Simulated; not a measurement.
Born–Oppenheimer molecular dynamics of BH$_{4}$NO (7 atoms, charge 0, multiplicity 1). It starts from a relaxed structure.

These are results of RKS revPBE-D4/def2-SVP, not measurements.

```
ensemble                      : NVE (velocity Verlet)
time step                     : 0.5 fs
steps asked                   : 166
starting velocities drawn for : 700 K
seed                          : 19559
```

First frame:

```xyz
7
Properties=species:S:1:pos:R:3
B 0.034 -0.037 -0.120
H -0.128 0.537 0.949
N 1.297 0.019 -0.751
H 1.490 -0.437 -1.643
H 2.089 0.522 -0.357
O -0.987 -0.743 -0.736
H -1.802 -0.708 -0.209
```

**Question.** What does the run give?

**Answer.** The run went to its last step.

* steps done: 166
* time covered: 83 fs
* mean temperature over the second half: 346 K
* spread of the potential energy over the second half: 7.2 meV per atom
* mean potential energy of the second half above the start: 32.9 meV per atom

The conserved energy stayed within 0.49 meV per atom of its start (net change 0.2 meV per atom), so the integration is sound. Over the second half the temperature averaged 0.49 of the 700 K drawn at the start: a run that starts near a minimum puts about half its kinetic energy into the potential. A run of 0.083 ps of so small a system gives no equilibrium averages.

**Question.** What happens to the structure?

**Answer.** The same pairs are bonded in the first frame and the last. Pairs count as bonded within 1.25 times the sum of covalent radii (0.12 Å more for H–H). Another seed would give other details.

**Question.** How do temperature and energy run in time?

**Answer.** 
```
time (fs)  T (K)  potential energy less start (eV)  conserved less start (meV/atom)
        0    700                             0.000                             0.00
      6.5    151                             0.358                             0.49
       13    375                             0.211                             0.12
     19.5    391                             0.202                             0.28
       26    210                             0.319                             0.36
     32.5    460                             0.157                             0.19
       39    341                             0.235                             0.43
     45.5    309                             0.254                             0.29
       52    407                             0.191                             0.25
     58.5    281                             0.274                             0.41
       65    323                             0.245                             0.18
     71.5    338                             0.236                             0.32
       78    416                             0.185                             0.20
```

Run time: 4.9 min on 1 thread of Arm Neoverse N1 (shared host), peak memory 0.1 GiB.
